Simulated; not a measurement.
# HO−: the potential curve near its minimum

Aim: the potential curve near its minimum, for HO−, with the cost of each level. Charge -1.

Computed with an electronic-structure code (the levels named in each step, unless a step's input says otherwise).

### Step 1. The system as given

Bond lengths: O1–H2 0.846 Å.

Structure file:

```xyz
2

O     0.0000    0.0000    0.0000
H     0.0000    0.0000    0.8461
```

### Step 2. Bond length 0.8461 Å, PBE0-D4/def2-QZVPPD

Input file input.yaml:

```yaml
crystal:
  periodic: [false, false, false]
  atoms:
    - { symbol: O, position_ang: [0.0, 0.0, 0.0] }
    - { symbol: H, position_ang: [0.0, 0.0, 0.8461] }
total_charge: -1
basis:
  gaussian: { orbitals: def2-QZVPPD.json }
hamiltonian:
  xc: pbe0
  dispersion: d4
```

Started as:

```
dft run input.yaml --threads 1 --pin off --max-ram 2560MiB --backend cpu --events-out ev --progress --plain --runs-dir out
```

The log of the run, shortened:

```text
Warning: RAYON_NUM_THREADS=1 ignored (pool sized by the plan → 1); use --threads N
[...]
Functional definition: PBE0
[...]
275 factors; their error is unknown
[...]
mean field -2060.85821325 eV, -75.7351424372 hartree, gradient 5.9e-6 eV, S^2 0.000000; 0 other end points of the search recorded, 0 dependent functions left out
reference -2060.85823507 eV, -75.7351432391 hartree; 5, 5 occupied and 94, 94 virtual orbitals, 275 factors
Total energy: -2060.86132292 eV, -75.7352567152 hartree
```

Wall time 0.17 s (1 thread of AMD EPYC 9R45 (Zen 5), shared host); peak memory 0.11 GiB.

### Step 3. Bond length 0.8846 Å, PBE0-D4/def2-QZVPPD

Changes to input.yaml since step 2:

```diff
@@ -4,3 +4,3 @@
     - { symbol: O, position_ang: [0.0, 0.0, 0.0] }
-    - { symbol: H, position_ang: [0.0, 0.0, 0.8461] }
+    - { symbol: H, position_ang: [0.0, 0.0, 0.8846] }
 total_charge: -1
```

Started as:

```
dft run input.yaml --threads 1 --pin off --max-ram 2560MiB --backend cpu --events-out ev --progress --plain --runs-dir out
```

The log of the run, shortened:

```text
Warning: RAYON_NUM_THREADS=1 ignored (pool sized by the plan → 1); use --threads N
[...]
Functional definition: PBE0
[...]
275 factors; their error is unknown
[...]
mean field -2061.12607572 eV, -75.7449862012 hartree, gradient 7.7e-6 eV, S^2 0.000000; 0 other end points of the search recorded, 0 dependent functions left out
reference -2061.12609759 eV, -75.7449870050 hartree; 5, 5 occupied and 94, 94 virtual orbitals, 275 factors
Total energy: -2061.12938478 eV, -75.7451078069 hartree
```

It took 0.17 s on 1 thread of AMD EPYC 9R45 (Zen 5), shared host; peak memory 0.11 GiB.

### Step 4. Bond length 0.9182 Å, PBE0-D4/def2-QZVPPD

Changes to input.yaml since step 3:

```diff
@@ -4,3 +4,3 @@
     - { symbol: O, position_ang: [0.0, 0.0, 0.0] }
-    - { symbol: H, position_ang: [0.0, 0.0, 0.8846] }
+    - { symbol: H, position_ang: [0.0, 0.0, 0.9182] }
 total_charge: -1
```

Started as:

```
dft run input.yaml --threads 1 --pin off --max-ram 2560MiB --backend cpu --events-out ev --progress --plain --runs-dir out
```

The log of the run, shortened:

```text
Warning: RAYON_NUM_THREADS=1 ignored (pool sized by the plan → 1); use --threads N
[...]
Functional definition: PBE0
[...]
275 factors; their error is unknown
[...]
mean field -2061.25343273 eV, -75.7496664851 hartree, gradient 1.1e-5 eV, S^2 0.000000; 0 other end points of the search recorded, 0 dependent functions left out
reference -2061.25345468 eV, -75.7496672918 hartree; 5, 5 occupied and 94, 94 virtual orbitals, 275 factors
Total energy: -2061.25691376 eV, -75.7497944106 hartree
```

Wall time 0.17 s (1 thread of AMD EPYC 9R45 (Zen 5), shared host); peak memory 0.11 GiB.

### Step 5. Bond length 0.9422 Å, PBE0-D4/def2-QZVPPD

Changes to input.yaml since step 4:

```diff
@@ -4,3 +4,3 @@
     - { symbol: O, position_ang: [0.0, 0.0, 0.0] }
-    - { symbol: H, position_ang: [0.0, 0.0, 0.9182] }
+    - { symbol: H, position_ang: [0.0, 0.0, 0.9422] }
 total_charge: -1
```

Started as:

```
dft run input.yaml --threads 1 --pin off --max-ram 2560MiB --backend cpu --events-out ev --progress --plain --runs-dir out
```

The log of the run, shortened:

```text
Warning: RAYON_NUM_THREADS=1 ignored (pool sized by the plan → 1); use --threads N
[...]
Functional definition: PBE0
[...]
275 factors; their error is unknown
[...]
mean field -2061.29567372 eV, -75.7512188128 hartree, gradient 1.4e-5 eV, S^2 0.000000; 0 other end points of the search recorded, 0 dependent functions left out
reference -2061.29569575 eV, -75.7512196222 hartree; 5, 5 occupied and 94, 94 virtual orbitals, 275 factors
Total energy: -2061.29927598 eV, -75.7513511934 hartree
```

Run time: 0.17 s. Hardware: 1 thread of AMD EPYC 9R45 (Zen 5), shared host; peak memory 0.11 GiB.

### Step 6. Bond length 0.9615 Å, PBE0-D4/def2-QZVPPD

Changes to input.yaml since step 5:

```diff
@@ -4,3 +4,3 @@
     - { symbol: O, position_ang: [0.0, 0.0, 0.0] }
-    - { symbol: H, position_ang: [0.0, 0.0, 0.9422] }
+    - { symbol: H, position_ang: [0.0, 0.0, 0.9615] }
 total_charge: -1
```

Started as:

```
dft run input.yaml --threads 1 --pin off --max-ram 2560MiB --backend cpu --events-out ev --progress --plain --runs-dir out
```

The log of the run, shortened:

```text
Warning: RAYON_NUM_THREADS=1 ignored (pool sized by the plan → 1); use --threads N
[...]
Functional definition: PBE0
[...]
275 factors; their error is unknown
[...]
mean field -2061.30500709 eV, -75.7515618077 hartree, gradient 1.7e-5 eV, S^2 0.000000; 0 other end points of the search recorded, 0 dependent functions left out
reference -2061.30502918 eV, -75.7515626196 hartree; 5, 5 occupied and 94, 94 virtual orbitals, 275 factors
Total energy: -2061.30870570 eV, -75.7516977293 hartree
```

Wall time 0.17 s (1 thread of AMD EPYC 9R45 (Zen 5), shared host); peak memory 0.11 GiB.

### Step 7. Bond length 0.9855 Å, PBE0-D4/def2-QZVPPD

Changes to input.yaml since step 6:

```diff
@@ -4,3 +4,3 @@
     - { symbol: O, position_ang: [0.0, 0.0, 0.0] }
-    - { symbol: H, position_ang: [0.0, 0.0, 0.9615] }
+    - { symbol: H, position_ang: [0.0, 0.0, 0.9855] }
 total_charge: -1
```

Started as:

```
dft run input.yaml --threads 1 --pin off --max-ram 2560MiB --backend cpu --events-out ev --progress --plain --runs-dir out
```

The log of the run, shortened:

```text
Warning: RAYON_NUM_THREADS=1 ignored (pool sized by the plan → 1); use --threads N
[...]
Functional definition: PBE0
[...]
275 factors; their error is unknown
[...]
mean field -2061.29045175 eV, -75.7510269089 hartree, gradient 3.6e-5 eV, S^2 0.000000; 0 other end points of the search recorded, 0 dependent functions left out
reference -2061.29047394 eV, -75.7510277244 hartree; 5, 5 occupied and 94, 94 virtual orbitals, 275 factors
Total energy: -2061.29426866 eV, -75.7511671778 hartree
```

It took 0.16 s on 1 thread of AMD EPYC 9R45 (Zen 5), shared host; peak memory 0.11 GiB.

### Step 8. Bond length 1.0143 Å, PBE0-D4/def2-QZVPPD

Changes to input.yaml since step 7:

```diff
@@ -4,3 +4,3 @@
     - { symbol: O, position_ang: [0.0, 0.0, 0.0] }
-    - { symbol: H, position_ang: [0.0, 0.0, 0.9855] }
+    - { symbol: H, position_ang: [0.0, 0.0, 1.0143] }
 total_charge: -1
```

Started as:

```
dft run input.yaml --threads 1 --pin off --max-ram 2560MiB --backend cpu --events-out ev --progress --plain --runs-dir out
```

The log of the run, shortened:

```text
Warning: RAYON_NUM_THREADS=1 ignored (pool sized by the plan → 1); use --threads N
[...]
Functional definition: PBE0
[...]
275 factors; their error is unknown
[...]
mean field -2061.24073723 eV, -75.7491999342 hartree, gradient 4.6e-5 eV, S^2 0.000000; 0 other end points of the search recorded, 0 dependent functions left out
reference -2061.24075956 eV, -75.7492007545 hartree; 5, 5 occupied and 94, 94 virtual orbitals, 275 factors
Total energy: -2061.24469385 eV, -75.7493453371 hartree
```

It took 0.16 s on 1 thread of AMD EPYC 9R45 (Zen 5), shared host; peak memory 0.11 GiB.

### Step 9. Bond length 1.048 Å, PBE0-D4/def2-QZVPPD

Changes to input.yaml since step 8:

```diff
@@ -4,3 +4,3 @@
     - { symbol: O, position_ang: [0.0, 0.0, 0.0] }
-    - { symbol: H, position_ang: [0.0, 0.0, 1.0143] }
+    - { symbol: H, position_ang: [0.0, 0.0, 1.048] }
 total_charge: -1
```

Started as:

```
dft run input.yaml --threads 1 --pin off --max-ram 2560MiB --backend cpu --events-out ev --progress --plain --runs-dir out
```

The log of the run, shortened:

```text
Warning: RAYON_NUM_THREADS=1 ignored (pool sized by the plan → 1); use --threads N
[...]
Functional definition: PBE0
[...]
275 factors; their error is unknown
[...]
mean field -2061.14640701 eV, -75.7457333625 hartree, gradient 5.8e-5 eV, S^2 0.000000; 0 other end points of the search recorded, 0 dependent functions left out
reference -2061.14642950 eV, -75.7457341890 hartree; 5, 5 occupied and 94, 94 virtual orbitals, 275 factors
Total energy: -2061.15052453 eV, -75.7458846785 hartree
```

Run time: 0.16 s. Hardware: 1 thread of AMD EPYC 9R45 (Zen 5), shared host; peak memory 0.11 GiB.

### Step 10. Bond length 1.0961 Å, PBE0-D4/def2-QZVPPD

Changes to input.yaml since step 9:

```diff
@@ -4,3 +4,3 @@
     - { symbol: O, position_ang: [0.0, 0.0, 0.0] }
-    - { symbol: H, position_ang: [0.0, 0.0, 1.048] }
+    - { symbol: H, position_ang: [0.0, 0.0, 1.0961] }
 total_charge: -1
```

Started as:

```
dft run input.yaml --threads 1 --pin off --max-ram 2560MiB --backend cpu --events-out ev --progress --plain --runs-dir out
```

The log of the run, shortened:

```text
Warning: RAYON_NUM_THREADS=1 ignored (pool sized by the plan → 1); use --threads N
[...]
Functional definition: PBE0
[...]
275 factors; their error is unknown
[...]
mean field -2060.96075931 eV, -75.7389109351 hartree, gradient 8.2e-5 eV, S^2 0.000000; 0 other end points of the search recorded, 0 dependent functions left out
reference -2060.96078206 eV, -75.7389117714 hartree; 5, 5 occupied and 94, 94 virtual orbitals, 275 factors
Total energy: -2060.96510764 eV, -75.7390707334 hartree
```

Wall time 0.16 s (1 thread of AMD EPYC 9R45 (Zen 5), shared host); peak memory 0.11 GiB.

### Step 11. Bond length 0.8461 Å, PBE-D4/def2-QZVPPD

Input file input.yaml:

```yaml
crystal:
  periodic: [false, false, false]
  atoms:
    - { symbol: O, position_ang: [0.0, 0.0, 0.0] }
    - { symbol: H, position_ang: [0.0, 0.0, 0.8461] }
total_charge: -1
basis:
  gaussian: { orbitals: def2-QZVPPD.json }
hamiltonian:
  xc: pbe
  dispersion: d4
```

Started as:

```
dft run input.yaml --threads 1 --pin off --max-ram 2560MiB --backend cpu --events-out ev --progress --plain --runs-dir out
```

The log of the run, shortened:

```text
Warning: RAYON_NUM_THREADS=1 ignored (pool sized by the plan → 1); use --threads N
[...]
Functional definition: PBE
[...]
275 factors; their error is unknown
[...]
mean field -2061.08518830 eV, -75.7434836164 hartree, gradient 4.0e-5 eV, S^2 0.000000; 0 other end points of the search recorded, 0 dependent functions left out
reference -2061.08521459 eV, -75.7434845824 hartree; 5, 5 occupied and 94, 94 virtual orbitals, 275 factors
Total energy: -2061.08907118 eV, -75.7436263097 hartree
```

Wall time 0.17 s (1 thread of AMD EPYC 9R45 (Zen 5), shared host); peak memory 0.1 GiB.

### Step 12. Bond length 0.8846 Å, PBE-D4/def2-QZVPPD

Changes to input.yaml since step 11:

```diff
@@ -4,3 +4,3 @@
     - { symbol: O, position_ang: [0.0, 0.0, 0.0] }
-    - { symbol: H, position_ang: [0.0, 0.0, 0.8461] }
+    - { symbol: H, position_ang: [0.0, 0.0, 0.8846] }
 total_charge: -1
```

Started as:

```
dft run input.yaml --threads 1 --pin off --max-ram 2560MiB --backend cpu --events-out ev --progress --plain --runs-dir out
```

The log of the run, shortened:

```text
Warning: RAYON_NUM_THREADS=1 ignored (pool sized by the plan → 1); use --threads N
[...]
Functional definition: PBE
[...]
275 factors; their error is unknown
[...]
mean field -2061.37551151 eV, -75.7541527974 hartree, gradient 6.7e-5 eV, S^2 0.000000; 0 other end points of the search recorded, 0 dependent functions left out
reference -2061.37553774 eV, -75.7541537614 hartree; 5, 5 occupied and 94, 94 virtual orbitals, 275 factors
Total energy: -2061.37964325 eV, -75.7543046360 hartree
```

Wall time 0.17 s (1 thread of AMD EPYC 9R45 (Zen 5), shared host); peak memory 0.11 GiB.

### Step 13. Bond length 0.9182 Å, PBE-D4/def2-QZVPPD

Changes to input.yaml since step 12:

```diff
@@ -4,3 +4,3 @@
     - { symbol: O, position_ang: [0.0, 0.0, 0.0] }
-    - { symbol: H, position_ang: [0.0, 0.0, 0.8846] }
+    - { symbol: H, position_ang: [0.0, 0.0, 0.9182] }
 total_charge: -1
```

Started as:

```
dft run input.yaml --threads 1 --pin off --max-ram 2560MiB --backend cpu --events-out ev --progress --plain --runs-dir out
```

The log of the run, shortened:

```text
Warning: RAYON_NUM_THREADS=1 ignored (pool sized by the plan → 1); use --threads N
[...]
Functional definition: PBE
[...]
275 factors; their error is unknown
[...]
mean field -2061.52280120 eV, -75.7595655939 hartree, gradient 7.0e-5 eV, S^2 0.000000; 0 other end points of the search recorded, 0 dependent functions left out
reference -2061.52282740 eV, -75.7595665565 hartree; 5, 5 occupied and 94, 94 virtual orbitals, 275 factors
Total energy: -2061.52714751 eV, -75.7597253178 hartree
```

Run time: 0.17 s. Hardware: 1 thread of AMD EPYC 9R45 (Zen 5), shared host; peak memory 0.11 GiB.

### Step 14. Bond length 0.9422 Å, PBE-D4/def2-QZVPPD

Changes to input.yaml since step 13:

```diff
@@ -4,3 +4,3 @@
     - { symbol: O, position_ang: [0.0, 0.0, 0.0] }
-    - { symbol: H, position_ang: [0.0, 0.0, 0.9182] }
+    - { symbol: H, position_ang: [0.0, 0.0, 0.9422] }
 total_charge: -1
```

Started as:

```
dft run input.yaml --threads 1 --pin off --max-ram 2560MiB --backend cpu --events-out ev --progress --plain --runs-dir out
```

The log of the run, shortened:

```text
Warning: RAYON_NUM_THREADS=1 ignored (pool sized by the plan → 1); use --threads N
[...]
Functional definition: PBE
[...]
275 factors; their error is unknown
[...]
mean field -2061.57939035 eV, -75.7616452066 hartree, gradient 8.8e-5 eV, S^2 0.000000; 0 other end points of the search recorded, 0 dependent functions left out
reference -2061.57941652 eV, -75.7616461683 hartree; 5, 5 occupied and 94, 94 virtual orbitals, 275 factors
Total energy: -2061.58388789 eV, -75.7618104881 hartree
```

Wall time 0.17 s (1 thread of AMD EPYC 9R45 (Zen 5), shared host); peak memory 0.11 GiB.

### Step 15. Bond length 0.9615 Å, PBE-D4/def2-QZVPPD

Changes to input.yaml since step 14:

```diff
@@ -4,3 +4,3 @@
     - { symbol: O, position_ang: [0.0, 0.0, 0.0] }
-    - { symbol: H, position_ang: [0.0, 0.0, 0.9422] }
+    - { symbol: H, position_ang: [0.0, 0.0, 0.9615] }
 total_charge: -1
```

Started as:

```
dft run input.yaml --threads 1 --pin off --max-ram 2560MiB --backend cpu --events-out ev --progress --plain --runs-dir out
```

The log of the run, shortened:

```text
Warning: RAYON_NUM_THREADS=1 ignored (pool sized by the plan → 1); use --threads N
[...]
Functional definition: PBE
[...]
275 factors; their error is unknown
[...]
mean field -2061.60029327 eV, -75.7624133748 hartree, gradient 6.6e-6 eV, S^2 0.000000; 0 other end points of the search recorded, 0 dependent functions left out
reference -2061.60031943 eV, -75.7624143361 hartree; 5, 5 occupied and 94, 94 virtual orbitals, 275 factors
Total energy: -2061.60491099 eV, -75.7625830731 hartree
```

Run time: 0.18 s. Hardware: 1 thread of AMD EPYC 9R45 (Zen 5), shared host; peak memory 0.11 GiB.

### Step 16. Bond length 0.9855 Å, PBE-D4/def2-QZVPPD

Changes to input.yaml since step 15:

```diff
@@ -4,3 +4,3 @@
     - { symbol: O, position_ang: [0.0, 0.0, 0.0] }
-    - { symbol: H, position_ang: [0.0, 0.0, 0.9615] }
+    - { symbol: H, position_ang: [0.0, 0.0, 0.9855] }
 total_charge: -1
```

Started as:

```
dft run input.yaml --threads 1 --pin off --max-ram 2560MiB --backend cpu --events-out ev --progress --plain --runs-dir out
```

The log of the run, shortened:

```text
Warning: RAYON_NUM_THREADS=1 ignored (pool sized by the plan → 1); use --threads N
[...]
Functional definition: PBE
[...]
275 factors; their error is unknown
[...]
mean field -2061.60012737 eV, -75.7624072781 hartree, gradient 5.0e-5 eV, S^2 0.000000; 0 other end points of the search recorded, 0 dependent functions left out
reference -2061.60015353 eV, -75.7624082394 hartree; 5, 5 occupied and 94, 94 virtual orbitals, 275 factors
Total energy: -2061.60489263 eV, -75.7625823981 hartree
```

It took 0.17 s on 1 thread of AMD EPYC 9R45 (Zen 5), shared host; peak memory 0.1 GiB.

### Step 17. Bond length 1.0143 Å, PBE-D4/def2-QZVPPD

Changes to input.yaml since step 16:

```diff
@@ -4,3 +4,3 @@
     - { symbol: O, position_ang: [0.0, 0.0, 0.0] }
-    - { symbol: H, position_ang: [0.0, 0.0, 0.9855] }
+    - { symbol: H, position_ang: [0.0, 0.0, 1.0143] }
 total_charge: -1
```

Started as:

```
dft run input.yaml --threads 1 --pin off --max-ram 2560MiB --backend cpu --events-out ev --progress --plain --runs-dir out
```

The log of the run, shortened:

```text
Warning: RAYON_NUM_THREADS=1 ignored (pool sized by the plan → 1); use --threads N
[...]
Functional definition: PBE
[...]
275 factors; their error is unknown
[...]
mean field -2061.56762954 eV, -75.7612130049 hartree, gradient 5.6e-5 eV, S^2 0.000000; 0 other end points of the search recorded, 0 dependent functions left out
reference -2061.56765572 eV, -75.7612139668 hartree; 5, 5 occupied and 94, 94 virtual orbitals, 275 factors
Total energy: -2061.57256901 eV, -75.7613945269 hartree
```

It took 0.17 s on 1 thread of AMD EPYC 9R45 (Zen 5), shared host; peak memory 0.11 GiB.

### Step 18. Bond length 1.048 Å, PBE-D4/def2-QZVPPD

Changes to input.yaml since step 17:

```diff
@@ -4,3 +4,3 @@
     - { symbol: O, position_ang: [0.0, 0.0, 0.0] }
-    - { symbol: H, position_ang: [0.0, 0.0, 1.0143] }
+    - { symbol: H, position_ang: [0.0, 0.0, 1.048] }
 total_charge: -1
```

Started as:

```
dft run input.yaml --threads 1 --pin off --max-ram 2560MiB --backend cpu --events-out ev --progress --plain --runs-dir out
```

The log of the run, shortened:

```text
Warning: RAYON_NUM_THREADS=1 ignored (pool sized by the plan → 1); use --threads N
[...]
Functional definition: PBE
[...]
275 factors; their error is unknown
[...]
mean field -2061.49329014 eV, -75.7584810823 hartree, gradient 3.7e-5 eV, S^2 0.000000; 0 other end points of the search recorded, 0 dependent functions left out
reference -2061.49331637 eV, -75.7584820462 hartree; 5, 5 occupied and 94, 94 virtual orbitals, 275 factors
Total energy: -2061.49843022 eV, -75.7586699769 hartree
```

It took 0.17 s on 1 thread of AMD EPYC 9R45 (Zen 5), shared host; peak memory 0.11 GiB.

### Step 19. Bond length 1.0961 Å, PBE-D4/def2-QZVPPD

Changes to input.yaml since step 18:

```diff
@@ -4,3 +4,3 @@
     - { symbol: O, position_ang: [0.0, 0.0, 0.0] }
-    - { symbol: H, position_ang: [0.0, 0.0, 1.048] }
+    - { symbol: H, position_ang: [0.0, 0.0, 1.0961] }
 total_charge: -1
```

Started as:

```
dft run input.yaml --threads 1 --pin off --max-ram 2560MiB --backend cpu --events-out ev --progress --plain --runs-dir out
```

The log of the run, shortened:

```text
Warning: RAYON_NUM_THREADS=1 ignored (pool sized by the plan → 1); use --threads N
[...]
Functional definition: PBE
[...]
275 factors; their error is unknown
[...]
mean field -2061.33570246 eV, -75.7526898420 hartree, gradient 2.9e-5 eV, S^2 0.000000; 0 other end points of the search recorded, 0 dependent functions left out
reference -2061.33572884 eV, -75.7526908113 hartree; 5, 5 occupied and 94, 94 virtual orbitals, 275 factors
Total energy: -2061.34113030 eV, -75.7528893112 hartree
```

It took 0.18 s on 1 thread of AMD EPYC 9R45 (Zen 5), shared host; peak memory 0.11 GiB.

### Step 20. Bond length 0.8461 Å, r2SCAN-D4/def2-QZVPPD

Input file input.yaml:

```yaml
crystal:
  periodic: [false, false, false]
  atoms:
    - { symbol: O, position_ang: [0.0, 0.0, 0.0] }
    - { symbol: H, position_ang: [0.0, 0.0, 0.8461] }
total_charge: -1
basis:
  gaussian: { orbitals: def2-QZVPPD.json }
hamiltonian:
  xc: r2scan
  dispersion: d4
```

Started as:

```
dft run input.yaml --threads 1 --pin off --max-ram 2560MiB --backend cpu --events-out ev --progress --plain --runs-dir out
```

The log of the run, shortened:

```text
Warning: RAYON_NUM_THREADS=1 ignored (pool sized by the plan → 1); use --threads N
[...]
Functional definition: r2SCAN
[...]
275 factors; their error is unknown
[...]
mean field -2062.06085190 eV, -75.7793385922 hartree, gradient 5.2e-6 eV, S^2 0.000000; 0 other end points of the search recorded, 0 dependent functions left out
reference -2062.06086138 eV, -75.7793389407 hartree; 5, 5 occupied and 94, 94 virtual orbitals, 275 factors
Total energy: -2062.06178032 eV, -75.7793727110 hartree
```

It took 0.32 s on 1 thread of AMD EPYC 9R45 (Zen 5), shared host; peak memory 0.11 GiB.

### Step 21. Bond length 0.8846 Å, r2SCAN-D4/def2-QZVPPD

Changes to input.yaml since step 20:

```diff
@@ -4,3 +4,3 @@
     - { symbol: O, position_ang: [0.0, 0.0, 0.0] }
-    - { symbol: H, position_ang: [0.0, 0.0, 0.8461] }
+    - { symbol: H, position_ang: [0.0, 0.0, 0.8846] }
 total_charge: -1
```

Started as:

```
dft run input.yaml --threads 1 --pin off --max-ram 2560MiB --backend cpu --events-out ev --progress --plain --runs-dir out
```

The log of the run, shortened:

```text
Warning: RAYON_NUM_THREADS=1 ignored (pool sized by the plan → 1); use --threads N
[...]
Functional definition: r2SCAN
[...]
275 factors; their error is unknown
[...]
mean field -2062.33193805 eV, -75.7893008246 hartree, gradient 6.6e-5 eV, S^2 0.000000; 0 other end points of the search recorded, 0 dependent functions left out
reference -2062.33194754 eV, -75.7893011732 hartree; 5, 5 occupied and 94, 94 virtual orbitals, 275 factors
Total energy: -2062.33292582 eV, -75.7893371246 hartree
```

Wall time 0.31 s (1 thread of AMD EPYC 9R45 (Zen 5), shared host); peak memory 0.11 GiB.

### Step 22. Bond length 0.9182 Å, r2SCAN-D4/def2-QZVPPD

Changes to input.yaml since step 21:

```diff
@@ -4,3 +4,3 @@
     - { symbol: O, position_ang: [0.0, 0.0, 0.0] }
-    - { symbol: H, position_ang: [0.0, 0.0, 0.8846] }
+    - { symbol: H, position_ang: [0.0, 0.0, 0.9182] }
 total_charge: -1
```

Started as:

```
dft run input.yaml --threads 1 --pin off --max-ram 2560MiB --backend cpu --events-out ev --progress --plain --runs-dir out
```

The log of the run, shortened:

```text
Warning: RAYON_NUM_THREADS=1 ignored (pool sized by the plan → 1); use --threads N
[...]
Functional definition: r2SCAN
[...]
275 factors; their error is unknown
[...]
mean field -2062.46321899 eV, -75.7941253102 hartree, gradient 5.6e-5 eV, S^2 0.000000; 0 other end points of the search recorded, 0 dependent functions left out
reference -2062.46322849 eV, -75.7941256592 hartree; 5, 5 occupied and 94, 94 virtual orbitals, 275 factors
Total energy: -2062.46425796 eV, -75.7941634915 hartree
```

Wall time 0.31 s (1 thread of AMD EPYC 9R45 (Zen 5), shared host); peak memory 0.11 GiB.

(Continued in part 2 of 3.)
